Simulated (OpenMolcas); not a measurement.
**CH (SMILES [CH]): levels of theory compared**

Aim: a comparison of 6 runs (U-r2SCAN/6-31G*, UB3LYP/6-31G*, UM06-2X/6-31G*, UPBE/6-31G*, UPBE0/6-31G*, USVWN5/6-31G*) of CH. 

The calculation is run with OpenMolcas 26.06.

3 further runs of the same task are left out: 3 set aside as unsound or not needed.

### Step 1. The molecule

The species is CH (2 atoms), meant as a doublet with charge 0. SMILES: `[CH]`. The coordinates come from a GFN2-xTB relaxation.

Bond lengths: C1–H2 1.114 Å.

### Step 2. A single-point energy at U-r2SCAN/6-31G(d) (spherical functions) (run 1)

Input file calc.input:

```
* CH Kohn-Sham DFT
>>> EXPORT MOLCAS_PRINT=2
&GATEWAY
BasLib = $CurrDir
Coord
2
angstrom
C        0.000000       0.000000       0.000000
H        0.000000       0.000000       1.114340
Basis = 6-31Gs
Group = NoSym
&SEWARD
GridInput
Grid=UltraFine
End of Grid
&SCF
UHF
Spin = 2
KSDFT = 2
1.0 MGGA_X_R2SCAN
1.0 MGGA_C_R2SCAN
Thresholds = 1e-10 1e-07 1e-07 1e-05
PrOrbitals = 1 1
```

The basis set 6-31G* is read from a file made from the Basis Set Exchange's data (not shown).

On the command line:

```sh
$ export MOLCAS_MEM=1860
$ pymolcas calc.input > calc.log
```

The program printed:

```text
--- Start Module: gateway ---
[...]
--- Stop Module: gateway /rc=_RC_ALL_IS_WELL_ ---
--- Start Module: seward ---
[...]
      Basis functions           16
--- Stop Module: seward /rc=_RC_ALL_IS_WELL_ ---
--- Start Module: scf ---
[...]
       Convergence after  28 Iterations
[...]
::    Total KS-DFT energy                             -38.4429846747
[...]
      Total spin, S                                     0.5018385061
[...]
      Total electronic charge=    7.000000
      Total            charge=   -0.000000
[...]
      Dipole Moment (debye):
      Origin of the operator (angstrom)=    0.0000    0.0000    0.0863
                   X=  2.4214E-08               Y= -4.0057E-11               Z=  1.4582E+00           Total=  1.4582E+00
      Quadrupole Moment (debye*angstrom):
[...]
--- Stop Module: scf /rc=_RC_ALL_IS_WELL_ ---
[...]
```

It took 8.7 s on 1 thread of Arm Neoverse V1, shared host; peak memory 0.37 GiB.

### Step 3. A single-point energy at UB3LYP/6-31G(d) (spherical functions) (run 2)

Input file calc.inp:

```
&gateway
  baslib=$CurrDir
  coord
  2
  angstrom
  C        0.000000       0.000000       0.000000
  H        0.000000       0.000000       1.114340
  basis=6-31Gs
  group=NoSym

&seward
  gridinput
  Grid=UltraFine
  End of Grid

&scf
  uhf
  spin=2
  ksdft=B3LYP
  thresholds=1e-10 1e-07 1e-07 1e-05
  prorbitals=1 1
```

The basis set 6-31G* is read from a file made from the Basis Set Exchange's data (not shown).

On the command line:

```sh
$ export MOLCAS_MEM=1860
$ pymolcas calc.inp > calc.log
```

The program printed:

```text
--- Start Module: gateway ---
[...]
--- Stop Module: gateway /rc=_RC_ALL_IS_WELL_ ---
--- Start Module: seward ---
[...]
      Basis functions           16
--- Stop Module: seward /rc=_RC_ALL_IS_WELL_ ---
--- Start Module: scf ---
[...]
       Convergence after  10 Iterations
[...]
::    Total KS-DFT energy                             -38.4775217689
[...]
      Total spin, S                                     0.5010662430
[...]
      Total electronic charge=    7.000000
      Total            charge=   -0.000000
[...]
      Dipole Moment (debye):
      Origin of the operator (angstrom)=    0.0000    0.0000    0.0863
                   X=  4.3702E-17               Y=  9.1354E-16               Z=  1.4231E+00           Total=  1.4231E+00
      Quadrupole Moment (debye*angstrom):
[...]
--- Stop Module: scf /rc=_RC_ALL_IS_WELL_ ---
[...]
```

Run time: 3.9 s. Hardware: 1 thread of Arm Neoverse V1, shared host; peak memory 0.37 GiB.

Runs 3 to 4 aren't shown in full; the table further down has their settings and results.

### Step 4. The energy at UPBE0/6-31G(d) (spherical functions) (run 5)

Input file calc.inp:

```
&GATEWAY
BasLib=$CurrDir
Coord
2
angstrom
C        0.000000       0.000000       0.000000
H        0.000000       0.000000       1.114340
Basis=6-31Gs
Group=NoSym
&SEWARD
GridInput
Grid=UltraFine
End of Grid
&SCF
UHF
Spin=2
KSDFT=PBE0
Thresholds=1e-10 1e-07 1e-07 1e-05
PrOrbitals=1 1
```

The basis set 6-31G* is read from a file made from the Basis Set Exchange's data (not shown).

On the command line:

```sh
$ export MOLCAS_MEM=1860
$ pymolcas calc.inp > calc.log
```

The program printed:

```text
--- Start Module: gateway ---
[...]
--- Stop Module: gateway /rc=_RC_ALL_IS_WELL_ ---
--- Start Module: seward ---
[...]
      Basis functions           16
--- Stop Module: seward /rc=_RC_ALL_IS_WELL_ ---
--- Start Module: scf ---
[...]
       Convergence after  10 Iterations
[...]
::    Total KS-DFT energy                             -38.4201432721
[...]
      Total spin, S                                     0.5012389022
[...]
      Total electronic charge=    7.000000
      Total            charge=   -0.000000
[...]
      Dipole Moment (debye):
      Origin of the operator (angstrom)=    0.0000    0.0000    0.0863
                   X=  9.6900E-17               Y=  4.8506E-16               Z=  1.4624E+00           Total=  1.4624E+00
      Quadrupole Moment (debye*angstrom):
[...]
--- Stop Module: scf /rc=_RC_ALL_IS_WELL_ ---
[...]
```

Wall time 3.6 s (1 thread of Arm Neoverse V1, shared host); peak memory 0.37 GiB.

### Step 5. The energy at USVWN5/6-31G(d) (spherical functions) (run 6)

Input file calc.inp:

```
&GATEWAY
 BasLib
 $CurrDir
 Coord
 2
 angstrom
 C        0.000000       0.000000       0.000000
 H        0.000000       0.000000       1.114340
 Basis
 6-31Gs
 Group
 NoSym

&SEWARD
 GridInput
 Grid=UltraFine
 End of Grid

&SCF
 UHF
 Spin
 2
 KSDFT
 SVWN5
 Thresholds
 1e-10 1e-07 1e-07 1e-05
 PrOrbitals
 1 1
```

The basis set 6-31G* is read from a file made from the Basis Set Exchange's data (not shown).

On the command line:

```sh
$ export MOLCAS_MEM=1860
$ pymolcas calc.inp > calc.log
```

The program printed:

```text
--- Start Module: gateway ---
[...]
--- Stop Module: gateway /rc=_RC_ALL_IS_WELL_ ---
--- Start Module: seward ---
[...]
      Basis functions           16
--- Stop Module: seward /rc=_RC_ALL_IS_WELL_ ---
--- Start Module: scf ---
[...]
       Convergence after  10 Iterations
[...]
::    Total KS-DFT energy                             -38.0699310250
[...]
      Total spin, S                                     0.5007129923
[...]
      Total electronic charge=    7.000000
      Total            charge=   -0.000000
[...]
      Dipole Moment (debye):
      Origin of the operator (angstrom)=    0.0000    0.0000    0.0863
                   X= -1.0357E-14               Y= -5.5055E-16               Z=  1.4412E+00           Total=  1.4412E+00
      Quadrupole Moment (debye*angstrom):
[...]
--- Stop Module: scf /rc=_RC_ALL_IS_WELL_ ---
[...]
```

It took 2.9 s on 1 thread of Arm Neoverse V1, shared host; peak memory 0.37 GiB.

### Step 6. Overview of the runs

```tsv
run	level	energy (Eh)	dipole moment (D)	HOMO energy (eV)	LUMO energy (eV)	wall time
1	U-r2SCAN/6-31G* (spherical functions)	-38.442985	1.46	-5.97	-4.43	8.7 s
2	UB3LYP/6-31G* (spherical functions)	-38.477522	1.42	-6.68	-3.59	3.9 s
3	UM06-2X/6-31G* (spherical functions)	-38.452687	1.46	-8.09	-2.00	11 s
4	UPBE/6-31G* (spherical functions)	-38.410588	1.40	-5.39	-4.85	3.6 s
5	UPBE0/6-31G* (spherical functions)	-38.420143	1.46	-7.05	-3.37	3.6 s
6	USVWN5/6-31G* (spherical functions)	-38.069931	1.44	-5.31	-5.23	2.9 s
```

### Step 7. What came out

| quantity | value |
| --- | --- |
| run 6: total energy | -38.06993 Eh |
| run 6: dipole moment | 1.44 D |
| run 6: HOMO energy (highest over α and β) | -5.31 eV |
| run 6: LUMO energy (lowest over α and β) | -5.23 eV |
| run 6: ⟨S²⟩ | 0.751 |

What this shows: The dipole moment (its size) runs from 1.40 D (UPBE/6-31G*) to 1.46 D (UPBE0/6-31G*). Totals of different functionals can't be ranked against each other. All runs together took 34 s, the longest 11 s.
